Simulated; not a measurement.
Input file:

```yaml
crystal:
  periodic: [false, false, false]
  atoms:
    - {symbol: Al, position_ang: [0.000000, 0.033682, 0.621048]}
    - {symbol: C, position_ang: [0.000000, -0.124908, -1.222629]}
    - {symbol: H, position_ang: [0.000000, 0.586788, -2.055880]}
basis:
  gaussian: {orbitals: aug-cc-pVDZ, fitting: {mean_field: def2-universal-jkfit}}
total_charge: 1
magnetization: {spin_polarized: false, initial_magnetization: 1}
correlation: {method: sc_nevpt2, electrons: all, active_space: {window: {electrons: 3, orbitals: 3}, places: [1, 2]}}
accuracy: high
```

```sh
$ dft run in.yaml --threads 1 --pin off --events-out ev --progress --plain --max-ram 2393MiB
```

(1) What does the program do with this input?

## Answers

(1) Refused. The input was made wrong on purpose (two definitions of the active space), so the run isn't a sound calculation of what was asked.
```
Error: invalid value for `correlation.active_space`: name one of window, places and ras
```

Timing: the calculation behind this (3 atoms in its input) lasted 0.03 s of wall time on one thread of Arm Neoverse V1. The host was shared, so the time is rough. The program was a development build.
